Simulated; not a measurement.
System: C₂H₃N, charge 1, doublet. C2H3N+ (parent SMILES CC#N, doublet).
B3LYP-D3(BJ)/def2-TZVP minimum from the program:
```
C
H 1 1.0912
C 1 1.3965 2 113.61
N 3 1.2023 2 152.31 1 180.00
H 1 1.1170 2 112.68 3 -123.79
H 1 1.1170 2 112.68 5 -112.42
```
Charge +1, spin multiplicity 2.

Total energies in cc-pVDZ, 15 correlated electrons, 3 frozen orbitals. Radicals and triplets start from unrestricted determinants; spin-orbit coupling is neglected. Correlated methods leave the cores frozen. No relativity. The spin of C2H3N+ (parent SMILES CC#N, doublet) was assumed, and the state is the lowest solution found for it.

```
method    program  energy (Eh)  minus CCSDT(Q) (mEh)
--------  -------  -----------  --------------------
HF        unnamed   -131.53978                423.38
MP2       unnamed   -131.90772                 55.44
CCSD      unnamed   -131.94551                 17.65
CCSD(T)   unnamed   -131.96041                  2.75
CCSDT(Q)  unnamed   -131.96316                  0.00
```

Rough core times of the program's runs on a shared machine: CCSD(T) under 20 s, CCSDT(Q) 3 min.
